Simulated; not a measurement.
One change: `FCC1CC1` becomes `C#CC1CC1`.

PBE0-D4/def2-TZVP geometries, multiplicity 1. Each molecule was computed in one conformer, which needn't be the lowest.

```tsv
property	`FCC1CC1`
LUMO energy (B3LYP/def2-TZVPP) / eV	1.18
HOMO energy (PBE/def2-TZVPP) / eV	-7.11
HOMO–LUMO gap (PBE/def2-TZVPP) / eV	7.82
HOMO–LUMO gap (ωB97M-V/def2-TZVPP) / eV	13.77
LUMO energy (PBE0/def2-TZVPP) / eV	1.53
size of the dipole moment (ωB97M-V/def2-TZVPP) / D	1.91
```

(1) What does the change do to each property? (Best estimate.)

## Answers

(1) The program gave:
```
                                          property  `C#CC1CC1`  shift
               LUMO energy (B3LYP/def2-TZVPP) / eV        0.62  -0.56
                 HOMO energy (PBE/def2-TZVPP) / eV       -6.03   1.08
               HOMO–LUMO gap (PBE/def2-TZVPP) / eV        5.96  -1.86
           HOMO–LUMO gap (ωB97M-V/def2-TZVPP) / eV       12.09  -1.68
                LUMO energy (PBE0/def2-TZVPP) / eV        0.90  -0.63
size of the dipole moment (ωB97M-V/def2-TZVPP) / D        0.94  -0.97
```

With PBE0 the HOMO rises by 1.26 eV and the LUMO falls by 0.63 eV, so the gap narrows by about 1.89 eV. PBE moves the HOMO by 1.08 eV and ωB97M-V by 1.37 eV. The zero-point energy changes by -31.2 kJ/mol with -3 modes. Dipoles are sizes alone; their direction can turn.

B3LYP here is the variant with VWN-RPA as its local correlation; programs differ in this.

Positive LUMOs are unbound, so they and the gaps depend on the basis.

Wall times of runs on species here (11 to 12 atoms): PBE0-D4/def2-TZVPP single point (2 runs), 1.9 to 2.6 s each; B97M-V/def2-TZVPP single point (2 runs), 6.5 to 8.5 s each; PBE0-D4/def2-TZVP relaxation (2 runs), 14 to 20 s each; PBE0-D4/def2-TZVP vibrational analysis (2 runs), 94 s to 2.2 min each. They ran on 4 threads of Arm Neoverse V1 or Arm Neoverse V2 (where recorded). Some hosts were shared, so the times are rough. The program was a development build.
